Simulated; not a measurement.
The input, for the program:

```yaml
crystal:
  periodic: [false, false, false]
  atoms:
    - {symbol: Ga, position_ang: [0.000000, 0.000000, 0.000000]}
    - {symbol: H, position_ang: [0.000000, 0.000000, 1.602600]}
basis:
  gaussian: {orbitals: def2-SVPD}
total_charge: -1
magnetization: {spin_polarized: false, initial_magnetization: 3}
correlation: {method: sc_nevpt2, electrons: outside_noble_gas, active_space: {window: {electrons: 5, orbitals: 6}}}
```

```sh
$ dft run in.yaml --threads 1 --pin off --events-out ev --progress --plain --max-ram 2393MiB
```

The program prints:

```
444 factors; integrals over basis functions are off by at most 1.2e-3 eV
mean field evaluation 1: about -52337.6483 eV, gradient 1.5e1 eV
mean field evaluation 2: about -52337.7758 eV, gradient 1.5e1 eV
mean field evaluation 4: about -52339.3352 eV, gradient 1.6e0 eV
mean field evaluation 8: about -52339.4452 eV, gradient 3.4e-1 eV
mean field evaluation 16: about -52339.4485 eV, gradient 5.3e-3 eV
mean field evaluation 32: about -52339.2680 eV, gradient 1.8e0 eV
mean field evaluation 64: about -52339.3435 eV, gradient 2.9e-1 eV
mean field -52341.12451969 eV, -1923.5008480103 hartree, gradient 1.3e-6 eV, S^2 3.750000; 4 other end points of the search recorded, 0 dependent functions left out
reference -52341.12451969 eV, -1923.5008480103 hartree; 18, 15 occupied and 28, 31 virtual orbitals, 444 factors
state -52341.71443361 eV, -1923.5225269469 hartree
state -52341.71443361 eV, -1923.5225269469 hartree; corrected -52342.43994287 eV, -1923.5491889206 hartree
Total energy: -52342.43994287 eV, -1923.5491889206 hartree
```

Ran on 1 thread of Arm Neoverse V1, shared host: 3.5 s wall, 0.15 GiB peak host memory.
